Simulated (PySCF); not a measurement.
Compound: 2-chlorothiophene, C₄H₃ClS.
SMILES with atom numbers: `[Cl:1][c:2]1[cH:3][cH:4][cH:5][s:6]1` (hydrogens: H7 on C3; H8 on C4; H9 on C5)

Cartesian coordinates in Å at the PBE0-D3(BJ)/def2-SVP level; atoms count from 1:
```
atom  x, y, z in Å
Cl1    2.731    0.622   -1.024
C2     1.133    0.387   -0.461
C3     0.593   -0.769    0.041
C4    -0.770   -0.595    0.411
C5    -1.227    0.675    0.182
S6    -0.006    1.685   -0.486
H7     1.158   -1.696    0.135
H8    -1.390   -1.387    0.831
H9    -2.221    1.078    0.371
```

Computed with TDDFT CAM-B3LYP/def2-SVPD, vertical, gas phase, core orbitals frozen in the response in PySCF.

Frontier orbitals with the atoms that hold most of them (Löwdin shares over 4%, at most four atoms; ? is withheld):

```csv
orbital,ε (eV),atoms
LUMO+2,1.31,"S6 35%, Cl1 35%, C3 8%, C2 7%"
LUMO+1,1.08,"S6 65%, H9 8%, Cl1 7%, C5 7%"
LUMO,?,?
HOMO,-8.08,?
HOMO-1,-8.88,"S6 44%, C3 20%, C4 17%, C2 9%"
HOMO-2,-10.60,"Cl1 73%, C2 10%, S6 7%, C3 4%"
HOMO-3,-11.29,"Cl1 53%, C5 13%, C2 11%, C4 9%"
```

Give the leading atoms of the HOMO.

C5 (bonded to C, S and H) 24%; C2 (bonded to C, Cl and S) 23%; Cl1 (bonded to C) 19%; C4 (bonded to 2 C and H) 14%. By element: carbon 60% or more, chlorine 19%.

Which atoms hold the LUMO, and with what shares?

S6 (bonded to 2 C) 23%; C2 (bonded to C, Cl and S) 21%; C5 (bonded to C, S and H) 20%; C4 (bonded to 2 C and H) 12%. By element: carbon 52% or more, sulfur 23%.

What is the LUMO energy, and the HOMO–LUMO gap?

ε(LUMO) = 0.21 eV; the gap is 8.29 eV (0.3046 hartree).

How does S1 compare with the orbital gap of 8.29 eV?

S1 is at 5.41 eV (f = 0.140), 2.88 eV below the gap, made of HOMO→LUMO (96%). Without the coupling terms of the response equations the lowest excitation would equal the gap.

One configuration dominates each of S1 and S2. Which, and how do the shares of the two leading atoms of either orbital change from the occupied to the empty one?

- S1 (5.41 eV, f 0.140), HOMO→LUMO (96%): C5 24% → 20%, C2 23% → 21%, S6 at most 14% → 23%
- S2 (5.89 eV, f 0.084), HOMO-1→LUMO (82%): S6 44% → 23%, C3 20% → at most 13%, C2 9% → 21%

Löwdin shares depend on the basis, the more so with diffuse functions.

Hardware: one thread of an Arm Neoverse V2, shared host. Cost: 51 s wall (grids of density and orbitals included), 0.76 GiB resident at most.
